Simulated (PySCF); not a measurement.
**C3H6 (propene) at 6 levels**

Aim: a comparison of 6 runs (HF/3-21G, B3LYP/6-31G*, B2PLYP/cc-pVDZ, B3LYP/cc-pVDZ, CAM-B3LYP/cc-pVDZ, wB97M-V/cc-pVDZ) of C3H6 (propene). Input form: a Python script.

The calculation is run with PySCF 2.14.0.

1 further run of the same task is left out (set aside as unsound or not needed). Runs told in other sessions of the task aren't counted.

### 1 The molecule

C3H6 has 9 atoms, charge 0, and is taken as a singlet. As SMILES, `C=CC`. The shape is that of a PBE0-D4/def2-TZVP optimisation.

Bond lengths: C1–C2 1.325 Å, C2–C3 1.490 Å, C1–H4 1.086 Å, C1–H5 1.084 Å, C2–H6 1.088 Å, C3–H7 1.095 Å, C3–H8 1.095 Å, C3–H9 1.092 Å. Some angles: C1–C2–C3 125.1°, C1–C2–H6 118.7°, C3–C2–H6 116.2°, C2–C1–H4 121.4°, C2–C1–H5 121.6°, C2–C3–H7 111.0°, C2–C3–H8 111.0°, C2–C3–H9 111.5°, H4–C1–H5 117.0°, H7–C3–H8 106.6°.

### 2 The energy at HF/3-21G (run 1)

calc.py reads:

```python
# C=CC
from pyscf import gto

system = gto.Mole()
system.atom = [
    ('C', (-1.129400, 0.554100, -0.580200)),
    ('C', (0.157600, 0.266300, -0.447400)),
    ('C', (0.744900, -0.543600, 0.656400)),
    ('H', (-1.864800, 0.202700, 0.137400)),
    ('H', (-1.495500, 1.149800, -1.408200)),
    ('H', (0.857000, 0.641500, -1.192300)),
    ('H', (1.261600, -1.425300, 0.264300)),
    ('H', (1.490400, 0.033400, 1.212800)),
    ('H', (-0.021900, -0.879100, 1.357300)),
]
system.max_memory = 1860
system.basis = '3-21g'
system.verbose = 4
system.build()

mf = system.RHF()
mf.conv_tol = 1e-10
mf.kernel()
if not mf.converged:
    mf = mf.newton().run(mf.mo_coeff, mf.mo_occ)

energy = mf.e_tot
print('E = %.10f Eh' % energy)
```

The run is started by

```sh
$ OMP_NUM_THREADS=1 python calc.py
```

Standard output:

```text
PySCF version 2.14.0

[INPUT] num. atoms = 9
[INPUT] num. electrons = 24
[INPUT] charge = 0
[INPUT] spin (= nelec alpha-beta = 2S) = 0
[INPUT] symmetry False subgroup None
[INPUT] Mole.unit = angstrom
[INPUT] Symbol           X                Y                Z      unit          X                Y                Z       unit  Magmom
[INPUT]  1 C     -1.129400000000   0.554100000000  -0.580200000000 AA   -2.134256685084   1.047097245622  -1.096419097473 Bohr   0.0
[INPUT]  2 C      0.157600000000   0.266300000000  -0.447400000000 AA    0.297820837231   0.503234066972  -0.845463468130 Bohr   0.0
[INPUT]  3 C      0.744900000000  -0.543600000000   0.656400000000 AA    1.407656990189  -1.027255121314   1.240416228165 Bohr   0.0
[INPUT]  4 H     -1.864800000000   0.202700000000   0.137400000000 AA   -3.523961277089   0.383047485449   0.259648369515 Bohr   0.0
[INPUT]  5 H     -1.495500000000   1.149800000000  -1.408200000000 AA   -2.826085419287   2.172807098025  -2.661112328613 Bohr   0.0
[INPUT]  6 H      0.857000000000   0.641500000000  -1.192300000000 AA    1.619495288752   1.212259308908  -2.253120458319 Bohr   0.0
[INPUT]  7 H      1.261600000000  -1.425300000000   0.264300000000 AA    2.384078478751  -2.693426645343   0.499454614723 Bohr   0.0
[INPUT]  8 H      1.490400000000   0.033400000000   1.212800000000 AA    2.816447816052   0.063116852560   2.291859843873 Bohr   0.0
[INPUT]  9 H     -0.021900000000  -0.879100000000   1.357300000000 AA   -0.041385002128  -1.661258236105   2.564925268872 Bohr   0.0

nuclear repulsion = 70.9981208949181
number of shells = 27
number of NR pGTOs = 63
number of NR cGTOs = 39
basis = 3-21g
ecp = {}

******** <class 'pyscf.scf.hf.RHF'> ********
method = RHF
initial guess = minao
damping factor = 0
level_shift factor = 0
DIIS = <class 'pyscf.scf.diis.CDIIS'>
diis_start_cycle = 1
diis_space = 8
diis_damp = 0
SCF conv_tol = 1e-10
SCF conv_tol_grad = None
SCF max_cycles = 50
direct_scf = True
direct_scf_tol = 1e-13
Set gradient conv threshold to 1e-05
Initial guess from minao.
init E= -116.748966402701
  HOMO = -0.258709388273316  LUMO = 0.0740336127057919  gap/eV = 9.05440
cycle= 1 E= -116.398188888149  delta_E= 0.351  |g|= 0.253  |ddm|= 2.54
  HOMO = -0.36952264260618  LUMO = 0.177441244580543  gap/eV = 14.88365
cycle= 2 E= -116.421457742409  delta_E= -0.0233  |g|= 0.0722  |ddm|= 0.357
  HOMO = -0.355423494415793  LUMO = 0.19456022155674  gap/eV = 14.96582
cycle= 3 E= -116.423013638637  delta_E= -0.00156  |g|= 0.0301  |ddm|= 0.117
  HOMO = -0.358051533786865  LUMO = 0.192007013213983  gap/eV = 14.96786
cycle= 4 E= -116.423267585932  delta_E= -0.000254  |g|= 0.00415  |ddm|= 0.0343
  HOMO = -0.358600539926829  LUMO = 0.191525392637524  gap/eV = 14.96969
cycle= 5 E= -116.423273005897  delta_E= -5.42e-06  |g|= 0.00108  |ddm|= 0.00656
  HOMO = -0.35825249342347  LUMO = 0.191818690718731  gap/eV = 14.96820
cycle= 6 E= -116.423273535792  delta_E= -5.3e-07  |g|= 0.000229  |ddm|= 0.00218
  HOMO = -0.358226722353247  LUMO = 0.191847093352092  gap/eV = 14.96827
cycle= 7 E= -116.423273566089  delta_E= -3.03e-08  |g|= 7.18e-05  |ddm|= 0.00057
  HOMO = -0.358232421243821  LUMO = 0.191841777343388  gap/eV = 14.96828
cycle= 8 E= -116.423273569611  delta_E= -3.52e-09  |g|= 2.58e-05  |ddm|= 0.0002
  HOMO = -0.358228645712067  LUMO = 0.191844987574791  gap/eV = 14.96827
cycle= 9 E= -116.423273569979  delta_E= -3.68e-10  |g|= 6.9e-06  |ddm|= 6.08e-05
  HOMO = -0.358230061232161  LUMO = 0.191843698062458  gap/eV = 14.96827
cycle= 10 E= -116.423273570011  delta_E= -3.19e-11  |g|= 6.57e-07  |ddm|= 2.18e-05
  HOMO = -0.358230114381457  LUMO = 0.191843646346552  gap/eV = 14.96827
Extra cycle  E= -116.423273570011  delta_E= -1.42e-13  |g|= 2.77e-07  |ddm|= 1.55e-06
converged SCF energy = -116.423273570011
E = -116.4232735700 Eh
```

Wall time 0.48 s (1 thread of Intel Xeon 6975P-C (Granite Rapids), shared host); peak memory 0.12 GiB.

### 3 The energy at B3LYP/6-31G(d) (spherical functions) (run 2)

input.py reads:

```python
from pyscf import gto, dft

molecule = gto.M(
    atom='''
C   -1.129400   0.554100  -0.580200
C    0.157600   0.266300  -0.447400
C    0.744900  -0.543600   0.656400
H   -1.864800   0.202700   0.137400
H   -1.495500   1.149800  -1.408200
H    0.857000   0.641500  -1.192300
H    1.261600  -1.425300   0.264300
H    1.490400   0.033400   1.212800
H   -0.021900  -0.879100   1.357300
''',
    basis='6-31g*',
    max_memory=1860,
    spin=0,
    verbose=3,
)

calc0 = dft.RKS(molecule)
calc0.xc = 'b3lyp'
calc0.grids.level = 5
calc0.conv_tol = 1e-10
calc0.kernel()
if not calc0.converged:
    calc0 = calc0.newton().run(calc0.mo_coeff, calc0.mo_occ)

etot = calc0.e_tot
print('E = %.10f Eh' % etot)
```

The run is started by

```sh
$ OMP_NUM_THREADS=1 python input.py
```

Standard output:

```text
converged SCF energy = -117.904973737168
E = -117.9049737372 Eh
```

It took 5.7 s on 1 thread of Intel Xeon 6975P-C (Granite Rapids), shared host; peak memory 0.3 GiB.

Run 3 isn't shown in full; the table further down has it.

### 4 The energy at B3LYP/cc-pVDZ (run 4)

input.py reads:

```python
# C=CC
from pyscf import gto, dft

molecule = gto.M(
    atom='''
C     -1.129400     0.554100    -0.580200
C      0.157600     0.266300    -0.447400
C      0.744900    -0.543600     0.656400
H     -1.864800     0.202700     0.137400
H     -1.495500     1.149800    -1.408200
H      0.857000     0.641500    -1.192300
H      1.261600    -1.425300     0.264300
H      1.490400     0.033400     1.212800
H     -0.021900    -0.879100     1.357300
''',
    spin=0,
    verbose=3,
    max_memory=1860,
    basis='cc-pvdz',
)

mf = dft.RKS(molecule)
mf.xc = 'b3lyp'
mf.conv_tol = 1e-10
mf.grids.level = 5
mf.kernel()
if not mf.converged:
    mf = mf.newton().run(mf.mo_coeff, mf.mo_occ)

etot = mf.e_tot
print('Final energy', etot)
```

The run is started by

```sh
$ OMP_NUM_THREADS=1 python input.py
```

Standard output:

```text
converged SCF energy = -117.91110370242
Final energy -117.91110370242028
```

Run time: 8.1 s. Hardware: 1 thread of Intel Xeon 6975P-C (Granite Rapids), shared host; peak memory 0.36 GiB.

Run 5 isn't shown in full; the table further down has it.

### 5 A single-point energy at wB97M-V/cc-pVDZ (run 6)

calc.py reads:

```python
from pyscf import gto, dft

mol = gto.M(
    atom='''
C       -1.129400       0.554100      -0.580200
C        0.157600       0.266300      -0.447400
C        0.744900      -0.543600       0.656400
H       -1.864800       0.202700       0.137400
H       -1.495500       1.149800      -1.408200
H        0.857000       0.641500      -1.192300
H        1.261600      -1.425300       0.264300
H        1.490400       0.033400       1.212800
H       -0.021900      -0.879100       1.357300
''',
    max_memory=1860,
    basis='cc-pvdz',
    spin=0,
    verbose=3,
    charge=0,
)

calc0 = dft.RKS(mol, xc='wb97m-v')
calc0.conv_tol = 1e-10
calc0.grids.level = 5
calc0.nlcgrids.level = 1
calc0.kernel()
if not calc0.converged:
    calc0 = calc0.newton().run(calc0.mo_coeff, calc0.mo_occ)

e_final = calc0.e_tot
print('Final energy', e_final)
```

The run is started by

```sh
$ OMP_NUM_THREADS=1 python calc.py
```

Standard output:

```text
converged SCF energy = -117.830206942061
Final energy -117.83020694206091
```

Run time: 46 s. Hardware: 1 thread of Intel Xeon 6975P-C (Granite Rapids), shared host; peak memory 0.4 GiB.

### 6 The series

```csv
run,level,integration grid,frozen core orbitals,energy (Eh),dipole moment (D),HOMO energy (eV),LUMO energy (eV),wall time
1,HF/3-21G,–,–,-116.423274,0.33,-9.75,5.22,0.48 s
2,B3LYP/6-31G* (spherical functions),5,–,-117.904974,0.36,-6.81,0.83,5.7 s
3,B2PLYP/cc-pVDZ,5,3,-117.763441,0.39,-8.14,2.35,7.2 s
4,B3LYP/cc-pVDZ,5,–,-117.911104,0.41,-6.98,0.56,8.1 s
5,CAM-B3LYP/cc-pVDZ,5,–,-117.829657,0.41,-8.56,2.03,11 s
6,wB97M-V/cc-pVDZ,5,–,-117.830207,0.40,-9.50,3.03,46 s
```

### 7 What came out

| quantity | value |
| --- | --- |
| run 6: total energy | -117.83021 Eh |
| run 6: dipole moment | 0.40 D |
| run 6: HOMO energy | -9.50 eV |
| run 6: LUMO energy | 3.03 eV |
| run 6: HOMO–LUMO gap | 12.53 eV |

The dipole moment (its size) runs from 0.33 D (HF/3-21G) to 0.41 D (B3LYP/cc-pVDZ). The two ends differ in method and basis. The HOMO–LUMO gap runs from 7.54 eV (B3LYP/cc-pVDZ) to 14.97 eV (HF/3-21G). Totals of different functionals can't be ranked against each other. All runs together took 79 s, the longest 46 s.
